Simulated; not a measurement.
Debugging a relaxed scan of one distance of H2Si, SMILES [SiH2] (the Python package of the program (0.2.0)).

`relaxed_scan.py`:
```python
"""One bond of H2Si held at set lengths while the rest relaxes."""

import logging
import sys

import dft
import numpy as np

logging.basicConfig(stream=sys.stdout, format="%(levelname)s %(message)s")
log = logging.getLogger("run")
log.setLevel(logging.INFO)

BASIS = "def2-SVP"
FUNCTIONAL = "hf"
CHARGE = 1

geometry_ang = [
    ("Si", (-0.31379, 0.29933, -0.13646)),
    ("H", (0.85057, 0.79853, 0.55305)),
    ("H", (-0.53678, -1.09786, -0.41659)),
]
system = dft.Crystal.molecule()
for symbol, xyz in geometry_ang:
    system = system.atom(symbol, xyz)

calc = system.calculation()
calc = calc.basis(gaussian=BASIS)
calc = calc.functional(FUNCTIONAL)
calc = calc.charge(CHARGE)
symbols = [site.symbol for site in system.cartesian_sites]
pairs = [(0, 1), (0, 2)]
print("held (A)   E (eV)        ", "  ".join(f"{symbols[i]}{i}-{symbols[j]}{j}" for i, j in pairs))
for length in [1.33, 1.44, 1.56, 1.73, 1.95]:
    r = calc.relax(constraints=[dft.DistanceConstraint((0, 1), at=length)], force_tolerance=0.02, max_steps=60).run().report
    xyz = np.array(r["positions_ang"])
    print(f"{length:6.2f} {r['free_energy_ev']:14.5f}  ", "  ".join(f"{np.linalg.norm(xyz[i] - xyz[j]):.3f}" for i, j in pairs))
```

```console
$ python relaxed_scan.py
held (A)   E (eV)         Si0-H1  Si0-H2
DeckWarning: relax.constraints: the input's atoms, or those drawn, lie off the distances that are held; a relaxation that starts there is brought onto them ahead of its first SCF, by positions alone, an atom by 5.62e-2 Å at the most. With the symmetry detection on, the symmetry is detected on the input's atoms as so [...]
  1.33    -7881.05890   1.330  1.470
  1.44    -7881.29989   1.440  1.470
  1.56    -7881.23755   1.560  1.472
  1.73    -7880.82463   1.730  1.474
  1.95    -7880.04756   1.950  1.477
```
(Warnings from the package without file and line, shortened, repeats left out.)

No error stopped it. What is wrong with the input all the same?

The fault: the net charge is wrong for this system. Mended:

```diff
--- before
+++ after
@@ -14,3 +14,2 @@
 FUNCTIONAL = "hf"
-CHARGE = 1
 
@@ -28,3 +27,2 @@
 calc = calc.functional(FUNCTIONAL)
-calc = calc.charge(CHARGE)
 symbols = [site.symbol for site in system.cartesian_sites]
```

After the fix:

```console
$ python relaxed_scan.py
held (A)   E (eV)         Si0-H1  Si0-H2
DeckWarning: relax.constraints: the input's atoms, or those drawn, lie off the distances that are held; a relaxation that starts there is brought onto them ahead of its first SCF, by positions alone, an atom by 5.62e-2 Å at the most. With the symmetry detection on, the symmetry is detected on the input's atoms as so [...]
  1.33    -7888.88804   1.330  1.516
  1.44    -7889.21621   1.440  1.516
  1.56    -7889.25336   1.560  1.515
  1.73    -7888.98119   1.730  1.513
  1.95    -7888.36847   1.950  1.511
```
(Warnings from the package without file and line, shortened, repeats left out.)

What to keep in mind:
- Total energies depend on the basis set; only differences at equal settings carry meaning.
- The energies are electronic: no zero-point or thermal terms, and the basis set is short of its limit.
- Wall time of the script: 3.4 s on 1 thread of Arm Neoverse V1 (shared host), peak memory 0.15 GiB.
